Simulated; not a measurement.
Born–Oppenheimer molecular dynamics of F2H2Si (5 atoms, charge 0, multiplicity 1). It starts at the highest image of a converged band. Of that band: Neighbouring images differ by up to 1.6 eV, so the band resolves the path poorly. A vibrational analysis at the climbing image gives one clearly imaginary mode, 1520i cm⁻¹: a first-order saddle point.

The calculation used an electronic-structure code, RKS PBE0-D4/def2-TZVP.

| Property | Result |
| --- | --- |
| ensemble | NVE (velocity Verlet) |
| time step | 0.5 fs |
| steps asked | 200 |
| starting velocities drawn for | 100 K |
| seed | 5614 |

Frames 2.5 fs apart, positions in Å.

Velocities at 20.0 fs (Å/ps):

```
Si -5.01 -3.95 16.86
F 1.41 3.65 -7.43
F 2.22 -0.28 -8.25
H 58.59 40.23 -179.16
H 12.55 6.12 4.86
```

```xyz
5
Properties=species:S:1:pos:R:3 time_fs=20.0 energy_less_start_eV=-2.531 T=6618
Si 0.129 0.087 -0.402
F 0.716 1.489 0.063
F 1.246 -1.037 -0.313
H -1.178 -0.045 -1.367
H -0.396 -0.217 0.884
5
Properties=species:S:1:pos:R:3 time_fs=22.5 energy_less_start_eV=-2.667 T=6972
Si 0.115 0.076 -0.359
F 0.720 1.498 0.042
F 1.252 -1.038 -0.336
H -0.961 0.066 -1.786
H -0.407 -0.215 0.927
5
Properties=species:S:1:pos:R:3 time_fs=25.0 energy_less_start_eV=-2.476 T=6481
Si 0.098 0.066 -0.317
F 0.725 1.508 0.018
F 1.259 -1.037 -0.362
H -0.623 0.182 -2.071
H -0.500 -0.238 1.009
5
Properties=species:S:1:pos:R:3 time_fs=27.5 energy_less_start_eV=-2.187 T=5738
Si 0.082 0.057 -0.280
F 0.729 1.516 -0.009
F 1.265 -1.035 -0.390
H -0.223 0.281 -2.162
H -0.638 -0.268 1.060
5
Properties=species:S:1:pos:R:3 time_fs=30.0 energy_less_start_eV=-1.997 T=5247
Si 0.069 0.050 -0.247
F 0.732 1.521 -0.035
F 1.268 -1.032 -0.417
H 0.163 0.345 -2.055
H -0.779 -0.291 1.028
5
Properties=species:S:1:pos:R:3 time_fs=32.5 energy_less_start_eV=-1.765 T=4645
Si 0.061 0.045 -0.220
F 0.733 1.524 -0.058
F 1.269 -1.027 -0.440
H 0.460 0.366 -1.791
H -0.897 -0.302 0.911
5
Properties=species:S:1:pos:R:3 time_fs=35.0 energy_less_start_eV=-0.977 T=2614
Si 0.060 0.043 -0.201
F 0.732 1.524 -0.076
F 1.268 -1.024 -0.458
H 0.606 0.349 -1.486
H -0.996 -0.305 0.747
5
Properties=species:S:1:pos:R:3 time_fs=37.5 energy_less_start_eV=-0.348 T=1008
Si 0.067 0.043 -0.188
F 0.730 1.526 -0.085
F 1.267 -1.024 -0.467
H 0.602 0.328 -1.369
H -1.101 -0.312 0.591
5
Properties=species:S:1:pos:R:3 time_fs=40.0 energy_less_start_eV=-1.356 T=3585
Si 0.078 0.045 -0.178
F 0.727 1.529 -0.083
F 1.266 -1.030 -0.466
H 0.469 0.328 -1.571
H -1.212 -0.326 0.469
5
Properties=species:S:1:pos:R:3 time_fs=42.5 energy_less_start_eV=-1.791 T=4712
Si 0.095 0.049 -0.177
F 0.723 1.533 -0.072
F 1.264 -1.039 -0.457
H 0.190 0.314 -1.878
H -1.288 -0.337 0.377
5
Properties=species:S:1:pos:R:3 time_fs=45.0 energy_less_start_eV=-1.704 T=4492
Si 0.114 0.055 -0.192
F 0.717 1.535 -0.054
F 1.261 -1.048 -0.440
H -0.179 0.267 -2.074
H -1.287 -0.334 0.316
5
Properties=species:S:1:pos:R:3 time_fs=47.5 energy_less_start_eV=-1.751 T=4615
Si 0.132 0.063 -0.221
F 0.711 1.534 -0.031
F 1.256 -1.055 -0.418
H -0.549 0.194 -2.092
H -1.204 -0.318 0.300
```

Of the whole run (100 fs, mean temperature of the second half 4378 K): The conserved energy stayed within 1.4 meV per atom of its start (net change -0.078 meV per atom), so the integration is sound. The kinetic energy rose, since the run started high on the potential surface and went downhill. It ends in pieces (F2HSi + H), so much of that is their flight and rotation, not heat. A run of 0.1 ps of so small a system gives no equilibrium averages. The orbitals stay closed-shell, which can raise the energy where a bond breaks towards radicals; this wasn't checked here.

Run time: 3.8 min on 2 threads of Arm Neoverse V1 (shared host), peak memory 0.19 GiB.
